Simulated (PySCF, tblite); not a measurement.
# C₃H₉PS: changes of charge, part 3 of 4

tblite 0.8.0 and PySCF 2.14.0. Atoms count from 0. The steps go on from the part before.

### Step 21. Single point (C₃H₉PS): wB97M-D3(BJ)/ma-def2-TZVP in water

Geometry: PBE0-D3(BJ)/def2-SVP.

What the job is given:

```
{"job": {"kind": "sp", "xc": "wB97M", "basis": "ma-def2-TZVP", "d3": "d3bj", "grid": 3, "solvent": "water"}, "charge": 0, "multiplicity": 1}
C     -0.451193     1.527582    -0.509091
P      0.144399     0.159828     0.539102
C      1.514798    -0.576636    -0.411187
C     -1.185077    -1.084683     0.456787
S      0.629001     0.694228     2.349306
H     -0.695205     1.190929    -1.527854
H     -1.341118     1.963568    -0.034001
H      0.331395     2.298249    -0.544781
H      1.872577    -1.463510     0.130108
H      1.207489    -0.855618    -1.430236
H      2.334457     0.154164    -0.452513
H     -1.428061    -1.356846    -0.581330
H     -2.073965    -0.673521     0.955217
H     -0.859690    -1.975126     1.012455
```

The program printed:

```text
final grid: 168688 points
cycle   1  E = -859.5419218299  dE = -2.992e-03  |g| = 3.442e-02  |ddm| = 2.309e-01
cycle   2  E = -859.5423479463  dE = -4.261e-04  |g| = 2.316e-02  |ddm| = 1.007e-01
cycle   3  E = -859.5425033919  dE = -1.554e-04  |g| = 5.994e-03  |ddm| = 3.299e-02
cycle   4  E = -859.5425346602  dE = -3.127e-05  |g| = 1.449e-03  |ddm| = 3.392e-02
cycle   5  E = -859.5425363004  dE = -1.640e-06  |g| = 4.173e-04  |ddm| = 8.065e-03
cycle   6  E = -859.5425363735  dE = -7.308e-08  |g| = 9.023e-05  |ddm| = 1.453e-03
cycle   7  E = -859.5425363810  dE = -7.571e-09  |g| = 1.855e-05  |ddm| = 6.470e-04
converged SCF energy = -859.5425363810
```

Wall time 38 s (1 thread of Arm Neoverse V1, shared host); peak memory 1.3 GiB.

### Step 22. Single point (C₃H₉PS+ (doublet), CP(C)(C)=[S+]): wB97M-D3(BJ)/ma-def2-TZVP in water

Geometry: PBE0-D3(BJ)/def2-SVP.

What the job is given:

```
{"job": {"kind": "sp", "xc": "wB97M", "basis": "ma-def2-TZVP", "d3": "d3bj", "grid": 3, "solvent": "water"}, "charge": 1, "multiplicity": 2}
C     -0.443838     1.593800    -0.433787
P      0.119967     0.091743     0.390903
C      1.531867    -0.605000    -0.477428
C     -1.211384    -1.113863     0.470411
S      0.670693     0.700418     2.286335
H     -0.744975     1.325058    -1.459324
H     -1.306027     2.016919     0.101467
H      0.371723     2.330184    -0.472707
H      1.896072    -1.492682     0.060569
H      1.226249    -0.897600    -1.494402
H      2.335865     0.143177    -0.527320
H     -1.500484    -1.405895    -0.551468
H     -2.072693    -0.672774     0.992356
H     -0.872667    -2.004586     1.019867
```

The program printed:

```text
final grid: 168688 points
cycle   1  E = -859.3162913766  dE = -1.221e-03  |g| = 2.011e-02  |ddm| = 1.500e-01
cycle   2  E = -859.3164496813  dE = -1.583e-04  |g| = 1.376e-02  |ddm| = 5.480e-02
cycle   3  E = -859.3165508164  dE = -1.011e-04  |g| = 1.769e-03  |ddm| = 1.383e-02
cycle   4  E = -859.3165550192  dE = -4.203e-06  |g| = 5.300e-04  |ddm| = 9.164e-03
cycle   5  E = -859.3165554049  dE = -3.857e-07  |g| = 9.372e-05  |ddm| = 2.947e-03
cycle   6  E = -859.3165554206  dE = -1.574e-08  |g| = 3.573e-05  |ddm| = 4.319e-04
cycle   7  E = -859.3165554224  dE = -1.751e-09  |g| = 1.212e-05  |ddm| = 9.879e-05
converged SCF energy = -859.3165554224
```

Run time: 67 s. Hardware: 1 thread of Arm Neoverse V1, shared host; peak memory 1.3 GiB.

### Step 23. Changes of charge: wB97M-D3(BJ)/ma-def2-TZVP

This step combines the energies above: geometries from PBE0-D3(BJ)/def2-SVP, zero-point and thermal terms from PBE0-D3(BJ)/def2-SVP.

What the job is given:

```
{"job": {"kind": "rx", "dirs": [1], "geom": {"xc": "PBE0", "basis": "def2-SVP", "d3": "d3bj", "grid": 1}, "hess": 1, "level": {"xc": "wB97M", "basis": "ma-def2-TZVP", "d3": "d3bj", "grid": 3, "solvents": ["water"]}}, "charge": 0, "multiplicity": 1}
C     -0.451193     1.527582    -0.509091
P      0.144399     0.159828     0.539102
C      1.514798    -0.576636    -0.411187
C     -1.185077    -1.084683     0.456787
S      0.629001     0.694228     2.349306
H     -0.695205     1.190929    -1.527854
H     -1.341118     1.963568    -0.034001
H      0.331395     2.298249    -0.544781
H      1.872577    -1.463510     0.130108
H      1.207489    -0.855618    -1.430236
H      2.334457     0.154164    -0.452513
H     -1.428061    -1.356846    -0.581330
H     -2.073965    -0.673521     0.955217
H     -0.859690    -1.975126     1.012455
```

Output (the driver's rows laid out field by field):

```text
ionisation and electron attachment, wB97M-D3(BJ)/ma-def2-TZVP // PBE0-D3(BJ)/def2-SVP

row 1
  change                  oxidation
  charge                  1
  multiplicity            2
  vertical_ev             8.463
  vertical_s2             0.753
  formula                 C3H9PS
  smiles                  CP(C)(C)=[S+]
  kept                    yes
  pieces                  1
  point_group             Cs
  adiabatic_electronic_ev 8.1727
  adiabatic_ev            8.1575
  free_energy_ev          8.1007
  s2                      0.753
  bonds_moved             1 4 1.949 2.066; 1 3 1.823 1.798; 1 2 1.823 1.798; 0 1 1.823 1.804
  spin_on                 4 S 0.981
  charge_moved            4 S 0.646
  vertical_back_ev        7.8345
  relaxation_parent_ev    0.3383
  relaxation_ion_ev       0.2903
  reorganisation_ev       0.6286
  solution                solvent water, absolute_potential_v 6.0772, solvation_parent_kj -41.49, solvation_ion_kj -236.73
```

Wall time 5.8 min (1 thread of Arm Neoverse V1, shared host); peak memory 1.3 GiB.

Energy taken up on oxidation, or given off on reduction (eV; adiabatic with zero-point energy):

```
                    change        product  vertical  adiabatic  free energy  reorganisation  ⟨S²⟩
oxidation (multiplicity 2)  CP(C)(C)=[S+]      8.46       8.16         8.10            0.63  0.75
```

On oxidation to multiplicity 2 charge changes most on S4 (+0.65 e); the spin sits on S4 (0.98); the bond P1–S4 goes from 1.949 to 2.066 Å; the absolute potential is 6.08 V in water.

### Step 24. Single point (C₃H₉PS): BP86-D3(BJ)/6-311++G(2d,2p)

Geometry: PBE0-D3(BJ)/def2-SVP.

The job, as its differences from that of step 23:

```diff
@@ -1,2 +1,2 @@
-{"job": {"kind": "rx", "dirs": [1], "geom": {"xc": "PBE0", "basis": "def2-SVP", "d3": "d3bj", "grid": 1}, "hess": 1, "level": {"xc": "wB97M", "basis": "ma-def2-TZVP", "d3": "d3bj", "grid": 3, "solvents": ["water"]}}, "charge": 0, "multiplicity": 1}
+{"job": {"kind": "sp", "xc": "BP86", "basis": "6-311++G(2d,2p)", "d3": "d3bj", "grid": 2}, "charge": 0, "multiplicity": 1}
 C     -0.451193     1.527582    -0.509091
```

The program printed:

```text
coarse grid: 12088 points
cycle   1  E = -859.3722630934  dE =  2.741e-01  |g| = 6.874e-01  |ddm| = 3.889e+00
cycle   2  E = -859.2413329753  dE =  1.309e-01  |g| = 9.679e-01  |ddm| = 2.722e+00
cycle   3  E = -859.4861387643  dE = -2.448e-01  |g| = 1.435e-01  |ddm| = 2.030e+00
cycle   4  E = -859.4885201728  dE = -2.381e-03  |g| = 1.023e-01  |ddm| = 3.712e-01
cycle   5  E = -859.4917206195  dE = -3.200e-03  |g| = 7.484e-03  |ddm| = 1.580e-01
cycle   6  E = -859.4917324121  dE = -1.179e-05  |g| = 3.690e-03  |ddm| = 2.002e-02
cycle   7  E = -859.4917360619  dE = -3.650e-06  |g| = 6.450e-04  |ddm| = 6.618e-03
final grid: 105648 points
cycle   8  E = -859.4885518552  dE = -7.707e-05  |g| = 5.447e-03  |ddm| = 1.126e-01
cycle   9  E = -859.4885354320  dE =  1.642e-05  |g| = 9.242e-03  |ddm| = 1.431e-02
cycle  10  E = -859.4885575193  dE = -2.209e-05  |g| = 1.639e-03  |ddm| = 1.267e-02
cycle  11  E = -859.4885584653  dE = -9.461e-07  |g| = 4.215e-04  |ddm| = 3.333e-03
cycle  12  E = -859.4885584770  dE = -1.169e-08  |g| = 7.860e-05  |ddm| = 4.556e-04
cycle  13  E = -859.4885584788  dE = -1.807e-09  |g| = 3.744e-05  |ddm| = 2.088e-04
converged SCF energy = -859.4885584788
```

Run time: 27 s. Hardware: 1 thread of Arm Neoverse V1, shared host; peak memory 0.75 GiB.

### Step 25. Single point (C₃H₉PS+ (doublet)): BP86-D3(BJ)/6-311++G(2d,2p)

Geometry: PBE0-D3(BJ)/def2-SVP, that of another charge or spin state.

The job, as its differences from that of step 24:

```diff
@@ -1,2 +1,2 @@
-{"job": {"kind": "sp", "xc": "BP86", "basis": "6-311++G(2d,2p)", "d3": "d3bj", "grid": 2}, "charge": 0, "multiplicity": 1}
+{"job": {"kind": "sp", "xc": "BP86", "basis": "6-311++G(2d,2p)", "d3": "d3bj", "grid": 2}, "charge": 1, "multiplicity": 2}
 C     -0.451193     1.527582    -0.509091
```

The program printed:

```text
final grid: 105648 points
cycle   1  E = -858.8226203751  dE =  2.990e-01  |g| = 6.612e-01  |ddm| = 1.398e+00
cycle   2  E = -856.0285548467  dE =  2.794e+00  |g| = 1.805e+00  |ddm| = 1.436e+01
cycle   3  E = -859.1476664719  dE = -3.119e+00  |g| = 2.275e-01  |ddm| = 1.441e+01
cycle   4  E = -859.1695393115  dE = -2.187e-02  |g| = 1.208e-01  |ddm| = 4.892e-01
cycle   5  E = -859.1776538865  dE = -8.115e-03  |g| = 4.858e-02  |ddm| = 1.882e-01
cycle   6  E = -859.1788994063  dE = -1.246e-03  |g| = 2.793e-02  |ddm| = 1.105e-01
cycle   7  E = -859.1793033146  dE = -4.039e-04  |g| = 6.642e-03  |ddm| = 5.537e-02
cycle   8  E = -859.1793278247  dE = -2.451e-05  |g| = 2.720e-03  |ddm| = 1.448e-02
cycle   9  E = -859.1793318646  dE = -4.040e-06  |g| = 8.050e-04  |ddm| = 5.530e-03
cycle  10  E = -859.1793321736  dE = -3.090e-07  |g| = 2.472e-04  |ddm| = 1.623e-03
cycle  11  E = -859.1793322897  dE = -1.161e-07  |g| = 1.107e-04  |ddm| = 7.595e-04
cycle  12  E = -859.1793322664  dE =  2.326e-08  |g| = 7.586e-05  |ddm| = 4.734e-04
cycle  13  E = -859.1793323092  dE = -4.282e-08  |g| = 6.978e-05  |ddm| = 5.509e-04
cycle  14  E = -859.1793323160  dE = -6.760e-09  |g| = 6.474e-05  |ddm| = 3.838e-04
converged SCF energy = -859.1793323160
```

It took 45 s on 1 thread of Arm Neoverse V1, shared host; peak memory 0.76 GiB.

### Step 26. Single point (C3H9PS): BP86-D3(BJ)/6-311++G(2d,2p)

Geometry: PBE0-D3(BJ)/def2-SVP, that of another charge or spin state.

What the job is given:

```
{"job": {"kind": "sp", "xc": "BP86", "basis": "6-311++G(2d,2p)", "d3": "d3bj", "grid": 2}, "charge": 0, "multiplicity": 1}
C     -0.443838     1.593800    -0.433787
P      0.119967     0.091743     0.390903
C      1.531867    -0.605000    -0.477428
C     -1.211384    -1.113863     0.470411
S      0.670693     0.700418     2.286335
H     -0.744975     1.325058    -1.459324
H     -1.306027     2.016919     0.101467
H      0.371723     2.330184    -0.472707
H      1.896072    -1.492682     0.060569
H      1.226249    -0.897600    -1.494402
H      2.335865     0.143177    -0.527320
H     -1.500484    -1.405895    -0.551468
H     -2.072693    -0.672774     0.992356
H     -0.872667    -2.004586     1.019867
```

The program printed:

```text
coarse grid: 12088 points
cycle   1  E = -859.3458125200  dE =  2.477e-01  |g| = 7.102e-01  |ddm| = 4.205e+00
cycle   2  E = -859.0775858484  dE =  2.682e-01  |g| = 1.167e+00  |ddm| = 6.552e+00
cycle   3  E = -859.4557462638  dE = -3.782e-01  |g| = 2.915e-01  |ddm| = 6.022e+00
cycle   4  E = -859.4784995592  dE = -2.275e-02  |g| = 9.620e-02  |ddm| = 7.402e-01
cycle   5  E = -859.4812119280  dE = -2.712e-03  |g| = 1.503e-02  |ddm| = 1.690e-01
cycle   6  E = -859.4812609482  dE = -4.902e-05  |g| = 5.998e-03  |ddm| = 3.836e-02
cycle   7  E = -859.4812711318  dE = -1.018e-05  |g| = 9.040e-04  |ddm| = 1.375e-02
cycle   8  E = -859.4812713157  dE = -1.839e-07  |g| = 3.586e-04  |ddm| = 1.856e-03
final grid: 105648 points
cycle   9  E = -859.4780685092  dE = -7.062e-05  |g| = 6.454e-03  |ddm| = 1.083e-01
cycle  10  E = -859.4780466805  dE =  2.183e-05  |g| = 1.077e-02  |ddm| = 2.215e-02
cycle  11  E = -859.4780766314  dE = -2.995e-05  |g| = 2.012e-03  |ddm| = 2.065e-02
cycle  12  E = -859.4780779174  dE = -1.286e-06  |g| = 3.095e-04  |ddm| = 4.748e-03
cycle  13  E = -859.4780779371  dE = -1.966e-08  |g| = 7.427e-05  |ddm| = 6.188e-04
cycle  14  E = -859.4780779385  dE = -1.412e-09  |g| = 3.905e-05  |ddm| = 3.556e-04
converged SCF energy = -859.4780779385
```

It took 28 s on 1 thread of Arm Neoverse V1, shared host; peak memory 0.75 GiB.

### Step 27. Single point (C₃H₉PS+ (doublet), CP(C)(C)=[S+]): BP86-D3(BJ)/6-311++G(2d,2p)

Geometry: PBE0-D3(BJ)/def2-SVP.

The job, as its differences from that of step 26:

```diff
@@ -1,2 +1,2 @@
-{"job": {"kind": "sp", "xc": "BP86", "basis": "6-311++G(2d,2p)", "d3": "d3bj", "grid": 2}, "charge": 0, "multiplicity": 1}
+{"job": {"kind": "sp", "xc": "BP86", "basis": "6-311++G(2d,2p)", "d3": "d3bj", "grid": 2}, "charge": 1, "multiplicity": 2}
 C     -0.443838     1.593800    -0.433787
```

The program printed:

```text
final grid: 105648 points
cycle   1  E = -858.9661832831  dE =  1.637e-01  |g| = 5.596e-01  |ddm| = 1.378e+00
cycle   2  E = -858.0096692835  dE =  9.565e-01  |g| = 1.269e+00  |ddm| = 5.269e+00
cycle   3  E = -859.1670903467  dE = -1.157e+00  |g| = 1.987e-01  |ddm| = 5.105e+00
cycle   4  E = -859.1758742998  dE = -8.784e-03  |g| = 1.586e-01  |ddm| = 4.881e-01
cycle   5  E = -859.1901892328  dE = -1.431e-02  |g| = 2.146e-02  |ddm| = 2.037e-01
cycle   6  E = -859.1904547026  dE = -2.655e-04  |g| = 9.002e-03  |ddm| = 3.707e-02
cycle   7  E = -859.1904961244  dE = -4.142e-05  |g| = 2.572e-03  |ddm| = 1.899e-02
cycle   8  E = -859.1904996469  dE = -3.523e-06  |g| = 1.063e-03  |ddm| = 4.520e-03
cycle   9  E = -859.1905003015  dE = -6.546e-07  |g| = 2.716e-04  |ddm| = 1.802e-03
cycle  10  E = -859.1905002395  dE =  6.203e-08  |g| = 1.046e-04  |ddm| = 5.706e-04
cycle  11  E = -859.1905003063  dE = -6.684e-08  |g| = 3.976e-05  |ddm| = 4.121e-04
cycle  12  E = -859.1905003113  dE = -5.005e-09  |g| = 3.114e-05  |ddm| = 3.814e-04
converged SCF energy = -859.1905003113
```

Wall time 38 s (1 thread of Arm Neoverse V1, shared host); peak memory 0.76 GiB.

### Step 28. Single point (C₃H₉PS): BP86-D3(BJ)/6-311++G(2d,2p) in dichloromethane

Geometry: PBE0-D3(BJ)/def2-SVP.

What the job is given:

```
{"job": {"kind": "sp", "xc": "BP86", "basis": "6-311++G(2d,2p)", "d3": "d3bj", "grid": 2, "solvent": "dichloromethane"}, "charge": 0, "multiplicity": 1}
C     -0.451193     1.527582    -0.509091
P      0.144399     0.159828     0.539102
C      1.514798    -0.576636    -0.411187
C     -1.185077    -1.084683     0.456787
S      0.629001     0.694228     2.349306
H     -0.695205     1.190929    -1.527854
H     -1.341118     1.963568    -0.034001
H      0.331395     2.298249    -0.544781
H      1.872577    -1.463510     0.130108
H      1.207489    -0.855618    -1.430236
H      2.334457     0.154164    -0.452513
H     -1.428061    -1.356846    -0.581330
H     -2.073965    -0.673521     0.955217
H     -0.859690    -1.975126     1.012455
```

The program printed:

```text
final grid: 105648 points
cycle   1  E = -859.4991375011  dE = -7.447e-04  |g| = 7.131e-02  |ddm| = 4.460e-01
cycle   2  E = -859.4945695513  dE =  4.568e-03  |g| = 1.460e-01  |ddm| = 3.739e-01
cycle   3  E = -859.5009199162  dE = -6.350e-03  |g| = 1.053e-02  |ddm| = 2.093e-01
cycle   4  E = -859.5009526084  dE = -3.269e-05  |g| = 3.262e-03  |ddm| = 1.988e-02
cycle   5  E = -859.5009555363  dE = -2.928e-06  |g| = 6.283e-04  |ddm| = 5.058e-03
cycle   6  E = -859.5009556320  dE = -9.570e-08  |g| = 2.131e-04  |ddm| = 1.983e-03
cycle   7  E = -859.5009556439  dE = -1.190e-08  |g| = 8.234e-05  |ddm| = 3.417e-04
cycle   8  E = -859.5009556455  dE = -1.608e-09  |g| = 1.079e-05  |ddm| = 1.031e-04
converged SCF energy = -859.5009556455
```

Run time: 13 s. Hardware: 1 thread of Arm Neoverse V1, shared host; peak memory 1.2 GiB.

### Step 29. Single point (C3H9PS+ (doublet), CP(C)(C)=[S+]): BP86-D3(BJ)/6-311++G(2d,2p) in dichloromethane

Geometry: PBE0-D3(BJ)/def2-SVP.

What the job is given:

```
{"job": {"kind": "sp", "xc": "BP86", "basis": "6-311++G(2d,2p)", "d3": "d3bj", "grid": 2, "solvent": "dichloromethane"}, "charge": 1, "multiplicity": 2}
C     -0.443838     1.593800    -0.433787
P      0.119967     0.091743     0.390903
C      1.531867    -0.605000    -0.477428
C     -1.211384    -1.113863     0.470411
S      0.670693     0.700418     2.286335
H     -0.744975     1.325058    -1.459324
H     -1.306027     2.016919     0.101467
H      0.371723     2.330184    -0.472707
H      1.896072    -1.492682     0.060569
H      1.226249    -0.897600    -1.494402
H      2.335865     0.143177    -0.527320
H     -1.500484    -1.405895    -0.551468
H     -2.072693    -0.672774     0.992356
H     -0.872667    -2.004586     1.019867
```

The program printed:

```text
final grid: 105648 points
cycle   1  E = -859.2696144073  dE = -8.337e-05  |g| = 3.907e-02  |ddm| = 2.864e-01
cycle   2  E = -859.2675206728  dE =  2.094e-03  |g| = 7.202e-02  |ddm| = 1.674e-01
cycle   3  E = -859.2706067389  dE = -3.086e-03  |g| = 3.485e-03  |ddm| = 9.354e-02
cycle   4  E = -859.2706117639  dE = -5.025e-06  |g| = 9.184e-04  |ddm| = 6.998e-03
cycle   5  E = -859.2706122846  dE = -5.207e-07  |g| = 3.587e-04  |ddm| = 1.706e-03
cycle   6  E = -859.2706123259  dE = -4.127e-08  |g| = 7.204e-05  |ddm| = 5.218e-04
cycle   7  E = -859.2706123319  dE = -6.013e-09  |g| = 4.111e-05  |ddm| = 3.020e-04
converged SCF energy = -859.2706123319
```

It took 18 s on 1 thread of Arm Neoverse V1, shared host; peak memory 1.2 GiB.

### Step 30. Changes of charge: BP86-D3(BJ)/6-311++G(2d,2p)

This step combines the energies above: geometries from PBE0-D3(BJ)/def2-SVP, zero-point and thermal terms from PBE0-D3(BJ)/def2-SVP.

What the job is given:

```
{"job": {"kind": "rx", "dirs": [1], "geom": {"xc": "PBE0", "basis": "def2-SVP", "d3": "d3bj", "grid": 1}, "hess": 1, "level": {"xc": "BP86", "basis": "6-311++G(2d,2p)", "d3": "d3bj", "solvents": ["dichloromethane"]}}, "charge": 0, "multiplicity": 1}
C     -0.451193     1.527582    -0.509091
P      0.144399     0.159828     0.539102
C      1.514798    -0.576636    -0.411187
C     -1.185077    -1.084683     0.456787
S      0.629001     0.694228     2.349306
H     -0.695205     1.190929    -1.527854
H     -1.341118     1.963568    -0.034001
H      0.331395     2.298249    -0.544781
H      1.872577    -1.463510     0.130108
H      1.207489    -0.855618    -1.430236
H      2.334457     0.154164    -0.452513
H     -1.428061    -1.356846    -0.581330
H     -2.073965    -0.673521     0.955217
H     -0.859690    -1.975126     1.012455
```

Output (the driver's rows laid out field by field):

```text
ionisation and electron attachment, BP86-D3(BJ)/6-311++G(2d,2p) // PBE0-D3(BJ)/def2-SVP

row 1
  change                  oxidation
  charge                  1
  multiplicity            2
  vertical_ev             8.4145
  vertical_s2             0.753
  formula                 C3H9PS
  smiles                  CP(C)(C)=[S+]
  kept                    yes
  pieces                  1
  point_group             Cs
  adiabatic_electronic_ev 8.1106
  adiabatic_ev            8.0953
  free_energy_ev          8.0385
  s2                      0.753
  bonds_moved             1 4 1.949 2.066; 1 3 1.823 1.798; 1 2 1.823 1.798; 0 1 1.823 1.804
  spin_on                 4 S 0.959
  charge_moved            4 S 0.613
  vertical_back_ev        7.8254
  relaxation_parent_ev    0.2852
  relaxation_ion_ev       0.3039
  reorganisation_ev       0.5891
  solution                solvent dichloromethane, absolute_potential_v 6.1959, solvation_parent_kj -32.55, solvation_ion_kj -210.33
```

Wall time 2.8 min (1 thread of Arm Neoverse V1, shared host); peak memory 1.2 GiB.

Energy taken up on oxidation, or given off on reduction (eV; adiabatic with zero-point energy):

| change | product | vertical | adiabatic | free energy | reorganisation | ⟨S²⟩ |
| --- | --- | --- | --- | --- | --- | --- |
| oxidation (multiplicity 2) | CP(C)(C)=[S+] | 8.41 | 8.10 | 8.04 | 0.59 | 0.75 |

On oxidation to multiplicity 2 charge changes most on S4 (+0.61 e); the spin sits on S4 (0.96); the bond P1–S4 goes from 1.949 to 2.066 Å; the absolute potential is 6.20 V in dichloromethane.

### Step 31. Single point (C₃H₉PS): r2SCAN/pcseg-2

Geometry: PBE0-D3(BJ)/def2-SVP.

The job, as its differences from that of step 30:

```diff
@@ -1,2 +1,2 @@
-{"job": {"kind": "rx", "dirs": [1], "geom": {"xc": "PBE0", "basis": "def2-SVP", "d3": "d3bj", "grid": 1}, "hess": 1, "level": {"xc": "BP86", "basis": "6-311++G(2d,2p)", "d3": "d3bj", "solvents": ["dichloromethane"]}}, "charge": 0, "multiplicity": 1}
+{"job": {"kind": "sp", "xc": "r2SCAN", "basis": "pcseg-2", "grid": 3}, "charge": 0, "multiplicity": 1}
 C     -0.451193     1.527582    -0.509091
```

The program printed:

```text
coarse grid: 50520 points
cycle   1  E = -859.1955208177  dE =  2.366e-01  |g| = 5.742e-01  |ddm| = 2.817e+00
cycle   2  E = -859.1464322541  dE =  4.909e-02  |g| = 7.093e-01  |ddm| = 1.935e+00
cycle   3  E = -859.2807877381  dE = -1.344e-01  |g| = 1.226e-01  |ddm| = 1.398e+00
cycle   4  E = -859.2846151728  dE = -3.827e-03  |g| = 4.540e-02  |ddm| = 2.752e-01
cycle   5  E = -859.2852386921  dE = -6.235e-04  |g| = 6.251e-03  |ddm| = 7.454e-02
cycle   6  E = -859.2852480496  dE = -9.357e-06  |g| = 2.198e-03  |ddm| = 8.419e-03
final grid: 168688 points
cycle   7  E = -859.2857426978  dE =  3.408e-07  |g| = 2.869e-03  |ddm| = 7.142e-03
cycle   8  E = -859.2857407209  dE =  1.977e-06  |g| = 3.913e-03  |ddm| = 7.510e-03
cycle   9  E = -859.2857449442  dE = -4.223e-06  |g| = 2.494e-04  |ddm| = 4.257e-03
cycle  10  E = -859.2857449596  dE = -1.540e-08  |g| = 5.483e-05  |ddm| = 4.126e-04
cycle  11  E = -859.2857449605  dE = -8.577e-10  |g| = 1.963e-05  |ddm| = 1.344e-04
converged SCF energy = -859.2857449605
```

Wall time 58 s (1 thread of Arm Neoverse V1, shared host); peak memory 0.78 GiB.

### Step 32. Single point (C3H9PS+ (doublet)): r2SCAN/pcseg-2

Geometry: PBE0-D3(BJ)/def2-SVP, that of another charge or spin state.

The job, as its differences from that of step 31:

```diff
@@ -1,2 +1,2 @@
-{"job": {"kind": "sp", "xc": "r2SCAN", "basis": "pcseg-2", "grid": 3}, "charge": 0, "multiplicity": 1}
+{"job": {"kind": "sp", "xc": "r2SCAN", "basis": "pcseg-2", "grid": 3}, "charge": 1, "multiplicity": 2}
 C     -0.451193     1.527582    -0.509091
```

The program printed:

```text
final grid: 168688 points
cycle   1  E = -858.7981319151  dE =  1.238e-01  |g| = 4.840e-01  |ddm| = 9.996e-01
cycle   2  E = -858.3897695984  dE =  4.084e-01  |g| = 9.121e-01  |ddm| = 2.389e+00
cycle   3  E = -858.9652390785  dE = -5.755e-01  |g| = 1.504e-01  |ddm| = 2.029e+00
cycle   4  E = -858.9731561930  dE = -7.917e-03  |g| = 9.942e-02  |ddm| = 2.232e-01
cycle   5  E = -858.9789711382  dE = -5.815e-03  |g| = 1.802e-02  |ddm| = 1.208e-01
cycle   6  E = -858.9791461879  dE = -1.750e-04  |g| = 8.536e-03  |ddm| = 2.204e-02
cycle   7  E = -858.9791880672  dE = -4.188e-05  |g| = 1.694e-03  |ddm| = 1.182e-02
cycle   8  E = -858.9791895181  dE = -1.451e-06  |g| = 8.207e-04  |ddm| = 2.292e-03
cycle   9  E = -858.9791898520  dE = -3.338e-07  |g| = 3.061e-04  |ddm| = 9.094e-04
cycle  10  E = -858.9791899041  dE = -5.218e-08  |g| = 8.662e-05  |ddm| = 3.638e-04
cycle  11  E = -858.9791899098  dE = -5.613e-09  |g| = 2.610e-05  |ddm| = 1.397e-04
converged SCF energy = -858.9791899098
```

Run time: 1.9 min. Hardware: 1 thread of Arm Neoverse V1, shared host; peak memory 0.79 GiB.

[end of part 3 of 4]
